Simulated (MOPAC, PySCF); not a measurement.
Stepwise substitution at one centre (B Cl-CH3). Gas-phase values, no solvent. Strings in code marks are SMILES.

Quantity: redistribution energy (mixed species minus the weighted end members), in eV. Semi-empirical values (MOPAC) are differences of heats of formation.

Level 1: PBE0-D4/def2-TZVP (PySCF)
Level 2: PBE/6-31G* // PBE0-D4/def2-TZVP (PySCF)
Level 3: HF/6-31G* // PBE0-D4/def2-TZVP (PySCF)
Level 4: PM6 // PBE0-D4/def2-TZVP (MOPAC)

```
species                                 level 1  level 2  level 3  level 4
--------------------------------------  -------  -------  -------  -------
2 of 3 Cl replaced by CH3: `B(Cl)(C)C`   -0.201   -0.218   -0.266   -0.281
1 of 3 Cl replaced by CH3: `CB(Cl)Cl`    -0.189   -0.208   -0.251   -0.260
```
